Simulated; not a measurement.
Stretching the C1–O2 bond in CH4O (SMILES CO) (multiplicity 1 held, fragments rigid). Energies count from the point at 1.421 Å.
Geometry at that point (charge 0, multiplicity 1):
```xyz
6

C     -0.630     0.155     0.150
O      0.679    -0.248    -0.229
H     -0.799     0.050     1.228
H     -1.325    -0.502    -0.371
H     -0.846     1.188    -0.143
H      1.317     0.317     0.217
```

Unrestricted levels (U-) break spin symmetry where that is lower. Active spaces are followed from a long bond inwards. Levels need not reach the same state.

Correlated levels freeze the cores.

Codes used: unnamed code (Gaussian orbitals). Each number belongs to the level named beside it.

**Question.** Give the energy at R = 4.546 Å at the level FIC-MRCISD+Q on CASSCF(4,3)/cc-pVDZ.

**Answer.** 4.21 eV

**Question.** What is the computed energy at R = 4.546 Å (FIC-MRCISD on CASSCF(4,3)/cc-pVDZ)?

**Answer.** 4.15 eV

**Question.** Predict the energy at R = 4.546 Å from U-HF/cc-pVDZ.

**Answer.** 2.80 eV

Doubts at one or more of the structures used: a spin-contaminated determinant (U-HF/cc-pVDZ); active orbitals that take no part (FIC-MRCISD on CASSCF(4,3)/cc-pVDZ, FIC-MRCISD+Q on CASSCF(4,3)/cc-pVDZ).

The program is an electronic-structure code.
